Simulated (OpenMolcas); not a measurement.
# quartet SiH3, step by step

We compute a single-point energy (UHF/STO-3G), then a single-point energy (CASSCF(3,3)/STO-3G), then a single-point energy (CASPT2(3,3)/STO-3G), then the energy (SC-NEVPT2(3,3)/STO-3G), then a single-point energy (MRCI(3,3)/STO-3G) of quartet SiH3. 

Program for the calculation: OpenMolcas 26.06.

3 further runs of the same task are left out: 3 set aside as unsound or not needed.

## (1) The molecule

SiH3 has 4 atoms, charge 0, and is taken as a quartet. As SMILES of the parent species, `[SiH3]`. Geometry: relaxed at GFN2-xTB. That shape belongs to the parent species and isn't relaxed for this state.

Bond lengths: Si1–H2 1.449 Å, Si1–H3 1.449 Å, Si1–H4 1.448 Å. Angles: H2–Si1–H3 115.4°, H2–Si1–H4 115.4°, H3–Si1–H4 115.3°.

## (2) A single-point energy at UHF/STO-3G (run 1)

step1.inp reads:

```
* H3Si Hartree-Fock
>>> EXPORT MOLCAS_PRINT=2
&GATEWAY
BASLIB=$CurrDir
COORD
4
angstrom
Si       0.206560      -0.018900      -0.115090
H        0.587110       0.661780       1.105640
H       -0.194960      -1.401590       0.043390
H       -0.598710       0.758710      -1.033940
BASIS=STO-3G
GROUP=NoSym
&SEWARD
&SCF
UHF
SPIN=4
SCRAMBLE=0.25
PRORBITALS=1 1
```

The basis set STO-3G is read from a file made from the Basis Set Exchange's data (not shown).

Started as:

```sh
$ export MOLCAS_MEM=1860
$ pymolcas step1.inp > step1.log
```

Standard output:

```text
--- Start Module: gateway ---
[...]
--- Stop Module: gateway /rc=_RC_ALL_IS_WELL_ ---
--- Start Module: seward ---
[...]
      Basis functions           12
--- Stop Module: seward /rc=_RC_ALL_IS_WELL_ ---
--- Start Module: scf ---
[...]
       Convergence after  30 Iterations
[...]
::    Total SCF energy                               -286.8215866371
[...]
      Total spin, S                                     1.5000477645
[...]
      Total electronic charge=   17.000000
      Total            charge=   -0.000000
[...]
      Dipole Moment (debye):
      Origin of the operator (angstrom)=    0.1797   -0.0164   -0.1001
                   X=  1.0535E+00               Y=  3.9886E-01               Z=  3.9790E-01           Total=  1.1947E+00
      Quadrupole Moment (debye*angstrom):
[...]
--- Stop Module: scf /rc=_RC_ALL_IS_WELL_ ---
[...]
```

Run time: 1.8 s. Hardware: 1 thread of Arm Neoverse V2, shared host; peak memory 0.37 GiB.

## (3) The energy at CASSCF(3,3)/STO-3G (run 2)

step2.input reads:

```
&GATEWAY
 BASLIB
 $CurrDir
 COORD
 4
 angstrom
 Si       0.206560      -0.018900      -0.115090
 H        0.587110       0.661780       1.105640
 H       -0.194960      -1.401590       0.043390
 H       -0.598710       0.758710      -1.033940
 BASIS
 STO-3G
 GROUP
 NoSym

&SEWARD

&RASSCF
 FILEORB
 $CurrDir/step1.UnaOrb
 SPIN
 4
 NACTEL
 3 0 0
 INACTIVE
 7
 RAS2
 3
 ORBLISTING
 Nothing
 ORBAPPEAR
 Compact
```

The basis set STO-3G is read from a file made from the Basis Set Exchange's data (not shown).

Started as:

```sh
$ export MOLCAS_MEM=1860
$ pymolcas step2.input > step2.log
```

Standard output:

```text
--- Start Module: gateway ---
[...]
--- Stop Module: gateway /rc=_RC_ALL_IS_WELL_ ---
--- Start Module: seward ---
[...]
      Basis functions           12
--- Stop Module: seward /rc=_RC_ALL_IS_WELL_ ---
--- Start Module: rasscf ---
[...]
      Number of active orbitals                  3
[...]
      Spin quantum number                      1.5
[...]
      Active orbitals                            3
[...]
      Number of CSFs                             1
[...]
      Number of root(s) required                 1
[...]
      Convergence after  8 iterations
[...]
      printout of CI-coefficients larger than  0.05 for root  1
      energy=    -286.821518
      conf/sym  111     Coeff  Weight
             1  uuu   1.00000 1.00000
      Natural orbitals and occupation numbers for root  1
      sym 1:   1.000000   1.000000   1.000000
      ************************************************************************************************************************
      *                                                    Final results                                                     *
[...]
::    RASSCF root number  1 Total energy:   -286.82151756
[...]
      Total electronic charge=   17.000000
      Total            charge=   -0.000000
[...]
      Dipole Moment (debye):
      Origin of the operator (angstrom)=    0.1797   -0.0164   -0.1001
                   X=  1.0547E+00               Y=  4.0101E-01               Z=  4.0217E-01           Total=  1.1978E+00
      Quadrupole Moment (debye*angstrom):
[...]
--- Stop Module: rasscf /rc=_RC_ALL_IS_WELL_ ---
[...]
```

Wall time 1.4 s (1 thread of Arm Neoverse V2, shared host); peak memory 0.37 GiB.

## (4) A single-point energy at CASPT2(3,3)/STO-3G (run 3)

step3.inp reads:

```
* H3Si CASPT2

&GATEWAY
 BasLib = $CurrDir
 Coord
 4
 angstrom
 Si       0.206560      -0.018900      -0.115090
 H        0.587110       0.661780       1.105640
 H       -0.194960      -1.401590       0.043390
 H       -0.598710       0.758710      -1.033940
 Basis = STO-3G
 Group = NoSym

&SEWARD

&RASSCF
 FileOrb = $CurrDir/step2.RasOrb
 Spin = 4
 Nactel = 3 0 0
 Inactive = 7
 Ras2 = 3
 OrbListing = Nothing
 OrbAppear = Compact

&CASPT2
 Imaginary = 0.1
 Frozen = 5
```

The basis set STO-3G is read from a file made from the Basis Set Exchange's data (not shown).

Started as:

```sh
$ export MOLCAS_MEM=1860
$ pymolcas step3.inp > step3.log
```

Standard output:

```text
--- Start Module: gateway ---
[...]
--- Stop Module: gateway /rc=_RC_ALL_IS_WELL_ ---
[...]
      Basis functions           12
[...]
--- Start Module: rasscf ---
[...]
      Number of active orbitals                  3
[...]
      Spin quantum number                      1.5
[...]
      Active orbitals                            3
[...]
      Number of CSFs                             1
[...]
      Number of root(s) required                 1
[...]
      Convergence after  4 iterations
[...]
      printout of CI-coefficients larger than  0.05 for root  1
      energy=    -286.821518
      conf/sym  111     Coeff  Weight
             1  uuu   1.00000 1.00000
      Natural orbitals and occupation numbers for root  1
      sym 1:   1.000000   1.000000   1.000000
      ************************************************************************************************************************
      *                                                    Final results                                                     *
[...]
::    RASSCF root number  1 Total energy:   -286.82151756
[...]
      Total electronic charge=   17.000000
      Total            charge=   -0.000000
[...]
      Dipole Moment (debye):
      Origin of the operator (angstrom)=    0.1797   -0.0164   -0.1001
                   X=  1.0547E+00               Y=  4.0104E-01               Z=  4.0217E-01           Total=  1.1979E+00
      Quadrupole Moment (debye*angstrom):
[...]
--- Stop Module: rasscf /rc=_RC_ALL_IS_WELL_ ---
--- Start Module: caspt2 ---
[...]
 ###    WARNING: User changed nr of frozen orbitals.                         ###
 ###############################################################################
[...]
      E2 (Variational):          -0.0250974949
      Total energy:            -286.8466150593
[...]
      Reference weight:           0.98530
[...]
::    CASPT2 Root  1     Total energy:   -286.84661506
[...]
--- Stop Module: caspt2 /rc=_RC_ALL_IS_WELL_ ---
[...]
```

Wall time 1.5 s (1 thread of Arm Neoverse V2, shared host); peak memory 0.37 GiB.

## (5) The energy at SC-NEVPT2(3,3)/STO-3G (run 4)

step4.inp reads:

```
* H3Si NEVPT2
>>> EXPORT MOLCAS_PRINT=2

&GATEWAY
 BasLib=$CurrDir
 Coord
 4
 angstrom
 Si       0.206560      -0.018900      -0.115090
 H        0.587110       0.661780       1.105640
 H       -0.194960      -1.401590       0.043390
 H       -0.598710       0.758710      -1.033940
 Basis=STO-3G
 Group=NoSym

&SEWARD

&RASSCF
 FileOrb=$CurrDir/step2.RasOrb
 Spin=4
 Nactel=3 0 0
 Inactive=7
 Ras2=3
 OrbListing=Nothing
 OrbAppear=Compact

&CASPT2
 SC-NEVPT2
 Frozen=5
```

The basis set STO-3G is read from a file made from the Basis Set Exchange's data (not shown).

Started as:

```sh
$ export MOLCAS_MEM=1860
$ pymolcas step4.inp > step4.log
```

Standard output:

```text
--- Start Module: gateway ---

                                              &GATEWAY

                       available to each process: 1.9 GB of memory, 1 thread

 Basis Set     1 Label: SI.STO-3G
 Basis set is read from library:.
 basistype.tbl is not found

 Basis Set     2 Label: H.STO-3G
 Basis set is read from library:.
 basistype.tbl is not found

++    Symmetry information:
      ---------------------

                    Character Table for C1

                             E
                    a        1  x, y, xy, Rz, z, xz, Ry, yz, Rx, I
--

++    Basis set information:
      ----------------------

      Basis set label: SI.STO-3G.........

      Electronic valence basis set:
      ------------------
      Associated Effective Charge  14.000000 au
      Associated Actual Charge     14.000000 au
      Nuclear Model: Point charge

      Shell  nPrim  nBasis  Cartesian Spherical Contaminant
         s       9       3        X
         p       6       2        X

      Basis set label: H.STO-3G.........

[... 103 lines left out ...]
      Nuclear repulsion energy =   15.99286863
[... 76 lines left out ...]
      Convergence after  4 iterations
[... 10 lines left out ...]
      printout of CI-coefficients larger than  0.05 for root  1
[... 1 line left out ...]
      conf/sym  111     Coeff  Weight
[... 6 lines left out ...]
      *                                                    Final results                                                     *
[... 6 lines left out ...]
      RASSCF energy for state  1                   -286.82151756
[... 12 lines left out ...]
::    RASSCF root number  1 Total energy:   -286.82151756
[... 29 lines left out ...]
      Dipole Moment (debye):
[... 28 lines left out ...]
      Spin density orbitals for root   1 are written to the SPDORB.1 file
[... 56 lines left out ...]
      Imaginary shift                            0.00
[... 11 lines left out ...]
++ NEVPT2 computation for group   1

********************************************************************************
 Multi-State initialization phase begins for group   1
--------------------------------------------------------------------------------
********************************************************************************
 Compute H0 matrices for state    1
--------------------------------------------------------------------------------
--------------------------------------------------------------------------------
 H0 matrices have been computed.

********************************************************************************
  NEVPT2 EQUATION SOLUTION
--------------------------------------------------------------------------------
 ###############################################################################
 ###    Location: AixRd                                                      ###
 ###    File: LUCIEX                                                         ###
 ###    Premature abort while reading buffer from disk                       ###
 ###    End of file reached                                                  ###
 ###############################################################################

--- Stop Module: caspt2 /rc=-6 ---

.########################.
.# Non-zero return code #.
.########################.

    Timing: Wall=1.27 User=0.98 System=0.28
```

Run time: 1.4 s. Hardware: 1 thread of Arm Neoverse V2, shared host; peak memory 0.37 GiB.

The job broke off with an error.

## (6) A single-point energy at MRCI(3,3)/STO-3G (run 5)

step5.inp reads:

```
&GATEWAY
 BasLib
 $CurrDir
 Coord
 4
 angstrom
 Si       0.206560      -0.018900      -0.115090
 H        0.587110       0.661780       1.105640
 H       -0.194960      -1.401590       0.043390
 H       -0.598710       0.758710      -1.033940
 Basis
 STO-3G
 Group
 NoSym

&SEWARD

&RASSCF
 FileOrb
 $CurrDir/step2.RasOrb
 Spin
 4
 Nactel
 3 0 0
 Inactive
 7
 Ras2
 3
 OrbListing
 Nothing
 OrbAppear
 Compact

&MOTRA
 LumOrb
 Frozen
 5

&GUGA
 Electrons
 7
 Spin
 4
 Inactive
 2
 Active
 3
 CIAll
 1

&MRCI
 SDCI
```

The basis set STO-3G is read from a file made from the Basis Set Exchange's data (not shown).

Started as:

```sh
$ export MOLCAS_MEM=1860
$ pymolcas step5.inp > step5.log
```

Standard output:

```text
--- Start Module: gateway ---
[...]
--- Stop Module: gateway /rc=_RC_ALL_IS_WELL_ ---
[...]
      Basis functions           12
[...]
      Number of active orbitals                  3
[...]
      Spin quantum number                      1.5
[...]
      Active orbitals                            3
[...]
      Number of CSFs                             1
[...]
      Number of root(s) required                 1
[...]
      Convergence after  4 iterations
[...]
      printout of CI-coefficients larger than  0.05 for root  1
      energy=    -286.821518
      conf/sym  111     Coeff  Weight
             1  uuu   1.00000 1.00000
      Natural orbitals and occupation numbers for root  1
      sym 1:   1.000000   1.000000   1.000000
      ************************************************************************************************************************
      *                                                    Final results                                                     *
[...]
::    RASSCF root number  1 Total energy:   -286.82151756
[...]
      Dipole Moment (debye):
      Origin of the operator (angstrom)=    0.1797   -0.0164   -0.1001
                   X=  1.0547E+00               Y=  4.0104E-01               Z=  4.0217E-01           Total=  1.1979E+00
      Quadrupole Moment (debye*angstrom):
[...]
      *** WARNING: Default frozen orbitals is overwritten by user input.
      *** Default values:   2
[...]
--- Start Module: guga ---
[...]
--- Stop Module: guga /rc=_RC_ALL_IS_WELL_ ---
--- Start Module: mrci ---
[...]
       (But an ACPF correction will be computed)
       USE THE DEFAULT ACPF G-VALUE GFAC=  0.28571428571428570
[...]
                      CI ENERGY:  -286.86648875
[...]
                ACPF CORRECTION:    -0.00456837
[...]
      Total electronic charge=   17.000000
      Total            charge=    0.000000
[...]
     ACPF CORRECTION:     -0.00456837
[...]
  CI State   1     Total energy:   -286.86648875     QDav:     -0.00666661     QACPF:     -0.00456837
[...]
--- Stop Module: mrci /rc=_RC_ALL_IS_WELL_ ---
[...]
```

It took 1.5 s on 1 thread of Arm Neoverse V2, shared host; peak memory 0.37 GiB.

## (7) Results

| quantity | value |
| --- | --- |
| run 1, UHF/STO-3G: total energy | -286.82159 Eh |
| run 1, UHF/STO-3G: dipole moment | 1.19 D |
| run 1, UHF/STO-3G: HOMO energy (highest over α and β) | 0.95 eV |
| run 1, UHF/STO-3G: LUMO energy (lowest over α and β) | 1.68 eV |
| run 1, UHF/STO-3G: ⟨S²⟩ | 3.750 |
| run 2, CASSCF(3,3)/STO-3G: total energy | -286.82152 Eh |
| run 2, CASSCF(3,3)/STO-3G: dipole moment (CASSCF density) | 1.20 D |
| run 3, CASPT2(3,3)/STO-3G: total energy | -286.84662 Eh |
| run 3, CASPT2(3,3)/STO-3G: dipole moment (CASSCF density) | 1.20 D |
| run 5, MRCI(3,3)/STO-3G: total energy | -286.86649 Eh |
| run 5, MRCI(3,3)/STO-3G: dipole moment (CASSCF density) | 1.20 D |
| run 4, SC-NEVPT2(3,3)/STO-3G | no result (crashed) |

What this shows: Mulliken charges (run 1, UHF/STO-3G) run from -0.17 on H3 to +0.33 on Si1. Mulliken charges (run 2, CASSCF(3,3)/STO-3G) run from -0.17 on H3 to +0.33 on Si1; they depend strongly on the basis. Mulliken charges (run 5, MRCI(3,3)/STO-3G) of the CASSCF density run from -0.17 on H3 to +0.33 on Si1. 1 of the 5 runs did not end normally.
